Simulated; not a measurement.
Input file:

```yaml
crystal:
  periodic: [false, false, false]
  atoms:
    - {symbol: C, position_ang: [0.000000, 0.000000, 1.662466]}
    - {symbol: Ga, position_ang: [0.000000, 0.000000, -0.352437]}
    - {symbol: H, position_ang: [0.000000, -0.899709, 2.284663]}
    - {symbol: H, position_ang: [0.000000, 0.899710, 2.284663]}
basis:
  gaussian: {orbitals: cc-pVDZ}
total_charge: 1
magnetization: {spin_polarized: false, initial_magnetization: 2}
correlation: {method: sc_nevpt2, electrons: valence, active_space: {window: {electrons: 4, orbitals: 4}, places: [1, 2]}}
scf: {lower_state_search: off}
```

```sh
$ dft run in.yaml --threads 1 --pin off --events-out ev --progress --plain --max-ram 2393MiB
```

Problem. One thing in this input was set wrong on purpose, beside settings that are merely unusual. What is the gravest fault, and what does the program do?

Solution. Two definitions of the active space. How the run ends: refused.
```
Error: invalid value for `correlation.active_space`: name one of window, places and ras
```

Timing: the calculation behind this (4 atoms in its input) lasted 0.03 s of wall time on one thread of Arm Neoverse N1. The host was shared with other jobs. The program was a development build.
